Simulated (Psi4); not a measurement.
# PBE0/6-311+G(d,p) run of C2H4O2 (acetic acid)

Aim: the vertical ionisation energy of C2H4O2 (acetic acid) at PBE0/6-311+G**, from 2 runs. 

The calculation is run with Psi4 1.11.

5 further runs of the same task are left out: 2 that didn't finish, 3 set aside as unsound or not needed.

### Step 1. The molecule

The species is C2H4O2 (8 atoms), meant as a singlet with charge 0. SMILES: `CC(=O)O`. The shape is that of a PBE0-D4/def2-TZVP optimisation. This is one conformer, not always the lowest.

Bond lengths: C1–C2 1.495 Å, C2–O3 1.200 Å, C2–O4 1.346 Å, C1–H5 1.092 Å, C1–H6 1.092 Å, C1–H7 1.087 Å, O4–H8 0.968 Å. Angles: C1–C2–O3 126.0°, C1–C2–O4 111.6°, O3–C2–O4 122.4°, C2–C1–H5 109.8°, C2–C1–H6 109.8°, C2–C1–H7 109.6°, C2–O4–H8 106.4°, H5–C1–H6 107.3°, H5–C1–H7 110.2°, H6–C1–H7 110.2°.

### Step 2. A single-point energy at PBE0/6-311+G(d,p)

Contents of calc.dat:

```
memory 1600 mb

molecule system {
  0 1
  C     -0.02740103     1.75763427    -0.45126660
  C      0.55274489    -0.89648607     0.32578878
  O      2.59516089    -1.70245427     0.89270662
  O     -1.53521350    -2.35063033     0.32465495
  H     -0.85680182     1.76594906    -2.34004786
  H     -1.42069610     2.57191726     0.83355819
  H      1.69508433     2.87502933    -0.42896783
  H     -1.00287765    -4.02114822     0.84319580
  units au
  symmetry c1
  no_reorient
  no_com
}

set basis 6-311+G**
set puream true
set e_convergence 1e-09
set d_convergence 1e-08
set scf_type pk
set dft_radial_points 99
set dft_spherical_points 590

e, wfn = energy("pbe0", return_wfn=True)
oeprop(wfn, "WIBERG_LOWDIN_INDICES", "DIPOLE", "LOWDIN_CHARGES", title="PBE0")
```

Command:

```
$ psi4 -i calc.dat -o calc.out -n 1
```

calc.out:

```text
[...]
  Running in c1 symmetry.
[...]
  Nuclear repulsion =  121.695256611981378
[...]
  Multiplicity = 1
[...]
  Nalpha       = 16
  Nbeta        = 16
[...]
    Number of basis functions: 112
[...]
   @RKS iter   1:  -228.59936764751259   -2.78683e-01   7.75048e-03 DIIS/ADIIS
[...]
   @RKS iter  11:  -228.90583691945815   -1.37845e-11   7.11994e-09 DIIS
[...]
    Orbital Energies [Eh]
    ---------------------
    Doubly Occupied:
       1A    -19.258599     2A    -19.199910     3A    -10.363217
       4A    -10.237254     5A     -1.153728     6A     -1.059533
       7A     -0.791442     8A     -0.641313     9A     -0.518276
      10A     -0.507688    11A     -0.496741    12A     -0.431548
      13A     -0.420295    14A     -0.414168    15A     -0.348066
      16A     -0.302390
[...]
  @RKS Final Energy:  -228.90583691945815
   => Energetics <=
    Nuclear Repulsion Energy =            121.6952566119813781
    One-Electron Energy =                -553.0476853539998956
    Two-Electron Energy =                 224.6808090611004047
    DFT Exchange-Correlation Energy =     -22.2342172385400545
    Empirical Dispersion Energy =           0.0000000000000000
    VV10 Nonlocal Energy =                  0.0000000000000000
    Total Energy =                       -228.9058369194581530
[...]
 Multipole Moments:
 ------------------------------------------------------------------------------------
     Multipole            Electronic (a.u.)      Nuclear  (a.u.)        Total (a.u.)
 ------------------------------------------------------------------------------------
 L = 1.  Multiply by 2.5417464519 to convert [e a0] to [Debye]
 Dipole X            :        -10.6720686           10.0463510           -0.6257176
 Dipole Y            :         24.2956409          -24.0660402            0.2296007
 Dipole Z            :         -8.0631214            7.8937639           -0.1693575
 Magnitude           :                                                    0.6876924
[...]
```

It took 24 s on 1 thread of Intel Xeon Platinum 8488C (Sapphire Rapids), shared host; peak memory 0.66 GiB.

### Step 3. The doublet cation: energy and gradient at UPBE0/6-311+G(d,p)

Contents of input.json:

```json
{
 "schema_name": "qcschema_input",
 "schema_version": 1,
 "molecule": {
  "schema_name": "qcschema_molecule",
  "schema_version": 2,
  "symbols": ["C", "C", "O", "O", "H", "H", "H", "H"],
  "geometry": [-0.02740103, 1.75763427, -0.4512666, 0.55274489, -0.89648607, 0.32578878, 2.59516089, -1.70245427, 0.89270662, -1.5352135, -2.35063033, 0.32465495, -0.85680182, 1.76594906, -2.34004786, -1.4206961, 2.57191726, 0.83355819, 1.69508433, 2.87502933, -0.42896783, -1.00287765, -4.02114822, 0.8431958],
  "molecular_charge": 1,
  "molecular_multiplicity": 2,
  "fix_symmetry": "c1",
  "fix_com": true,
  "fix_orientation": true
 },
 "driver": "gradient",
 "model": {
  "method": "pbe0",
  "basis": "6-311+G**"
 },
 "keywords": {
  "reference": "uks",
  "puream": true,
  "e_convergence": 1e-09,
  "d_convergence": 1e-08,
  "scf_type": "pk",
  "dft_radial_points": 99,
  "dft_spherical_points": 590,
  "maxiter": 200,
  "scf_properties": ["MAYER_INDICES", "MULLIKEN_CHARGES", "QUADRUPOLE"]
 }
}
```

Command:

```
$ psi4 --qcschema input.json -n 1 --memory 1600MB
```

stdout:

```text
[...]
  Running in c1 symmetry.
[...]
  Nuclear repulsion =  121.695256611981378
[...]
  Multiplicity = 2
[...]
  Nalpha       = 16
  Nbeta        = 15
[...]
    Number of basis functions: 112
[...]
   @UKS iter   1:  -228.33032260691567   -9.63775e-03   5.86029e-03 DIIS/ADIIS
[...]
   @UKS iter  14:  -228.51151873326162   -6.65068e-12   6.22161e-09 DIIS
[...]
   @S^2 Observed:                7.559567330E-01
[...]
  @UKS Final Energy:  -228.51151873326162
   => Energetics <=
    Nuclear Repulsion Energy =            121.6952566119813781
    One-Electron Energy =                -543.5758200913684277
    Two-Electron Energy =                 215.3216710472804323
    DFT Exchange-Correlation Energy =     -21.9526263011550320
    Empirical Dispersion Energy =           0.0000000000000000
    VV10 Nonlocal Energy =                  0.0000000000000000
    Total Energy =                       -228.5115187332616244
[...]
 Multipole Moments:
 ------------------------------------------------------------------------------------
     Multipole            Electronic (a.u.)      Nuclear  (a.u.)        Total (a.u.)
 ------------------------------------------------------------------------------------
 L = 1.  Multiply by 2.5417464519 to convert [e a0] to [Debye]
 Dipole X            :         -9.7971132           10.0463510            0.2492378
 Dipole Y            :         23.3497994          -24.0660402           -0.7162407
 Dipole Z            :         -7.6677355            7.8937639            0.2260285
 Magnitude           :                                                    0.7913338
 L = 2.  Multiply by 1.3450342976 to convert [e a0^2] to [Debye ang]
 Quadrupole XX       :        -96.3701983           81.2031519          -15.1670464
 Quadrupole XY       :          6.1126002           -5.9983654            0.1142348
[...]
  -Total Gradient:
     Atom            X                  Y                   Z
    ------   -----------------  -----------------  -----------------
       1       -0.021375854979    -0.009722356421    -0.001304040053
       2        0.096881572556    -0.008773109774     0.019422887821
       3       -0.037577172699     0.010230713271    -0.009265844077
       4       -0.046223020366    -0.012871367794    -0.004933013736
       5       -0.001554859061     0.007782637803     0.004249409060
       6        0.000574585460     0.004761690473    -0.007634096197
       7       -0.000521913130    -0.005060041626     0.001194376202
       8        0.009799296295     0.013653267290    -0.001729570925
[...]
```

The result, in JSON:

```text
{
 "driver": "gradient",
 "model": {
  "method": "pbe0",
  "basis": "6-311+G**"
 },
 "success": true,
 "return_result": [-0.021375854979192838, -0.009722356421041356, -0.0013040400530592994, 0.0968815725561302, -0.008773109774363241, 0.019422887820715704, -0.03757717269854771, 0.010230713270571123, -0.009265844076581847, -0.046223020366065126, -0.012871367794365388, -0.004933013736417843, -0.0015548590611562524, 0.007782637802872756, 0.004249409059750825, 0.0005745854602732803, 0.004761690472772084, -0.007634096197272733, -0.0005219131300935043, -0.005060041626219161, 0.0011943762019881008, 0.009799296294517285, 0.013653267289903015, -0.001729570924841231],
 "properties": {
  "calcinfo_nbasis": 112,
  "calcinfo_nmo": 112,
  "calcinfo_nalpha": 16,
  "calcinfo_nbeta": 15,
  "calcinfo_natom": 8,
  "nuclear_repulsion_energy": 121.69525661198138,
  "return_energy": -228.51151873326162,
  "return_gradient": [-0.021375854979192838, -0.009722356421041356, -0.0013040400530592994, 0.0968815725561302, -0.008773109774363241, 0.019422887820715704, -0.03757717269854771, 0.010230713270571123, -0.009265844076581847, -0.046223020366065126, -0.012871367794365388, -0.004933013736417843, -0.0015548590611562524, 0.007782637802872756, 0.004249409059750825, 0.0005745854602732803, 0.004761690472772084, -0.007634096197272733, -0.0005219131300935043, -0.005060041626219161, 0.0011943762019881008, 0.009799296294517285, 0.013653267289903015, -0.001729570924841231],
  "scf_one_electron_energy": -543.5758200913684,
  "scf_two_electron_energy": 215.32167104728043,
  "scf_xc_energy": -21.952626301155032,
  "scf_dipole_moment": [0.24923781300368297, -0.7162407332546898, 0.22602846185140724],
  "scf_total_energy": -228.51151873326162,
  "scf_total_gradient": [-0.021375854979192838, -0.009722356421041356, -0.0013040400530592994, 0.0968815725561302, -0.008773109774363241, 0.019422887820715704, -0.03757717269854771, 0.010230713270571123, -0.009265844076581847, -0.046223020366065126, -0.012871367794365388, -0.004933013736417843, -0.0015548590611562524, 0.007782637802872756, 0.004249409059750825, 0.0005745854602732803, 0.004761690472772084, -0.007634096197272733, -0.0005219131300935043, -0.005060041626219161, 0.0011943762019881008, 0.009799296294517285, 0.013653267289903015, -0.001729570924841231],
  "scf_iterations": 14
 }
}
```

It took 48 s on 1 thread of Intel Xeon Platinum 8488C (Sapphire Rapids), shared host; peak memory 0.66 GiB.

### Step 4. Outcome

Level: PBE0/6-311+G**.

```
                                          quantity          value
                      singlet C2H4O2: total energy  -228.90584 Eh
                     singlet C2H4O2: dipole moment         1.75 D
                       singlet C2H4O2: HOMO energy       -8.23 eV
                       singlet C2H4O2: LUMO energy        0.10 eV
                     singlet C2H4O2: HOMO–LUMO gap        8.33 eV
                      doublet cation: total energy  -228.51152 Eh
doublet cation: HOMO energy (highest over α and β)      -17.49 eV
 doublet cation: LUMO energy (lowest over α and β)      -13.22 eV
                              doublet cation: ⟨S²⟩          0.756
          doublet cation: largest force on an atom     5.101 eV/Å
vertical ionisation energy (to the doublet cation)      10.730 eV
```

In words: The vertical ionisation energy comes to 10.73 eV (247 kcal/mol). The negative HOMO energy of the first species, 8.23 eV, lies 2.50 eV below that difference. Mulliken charges (doublet cation) run from -0.48 on C1 to +0.31 on H8; in a basis this large or diffuse they mean little.
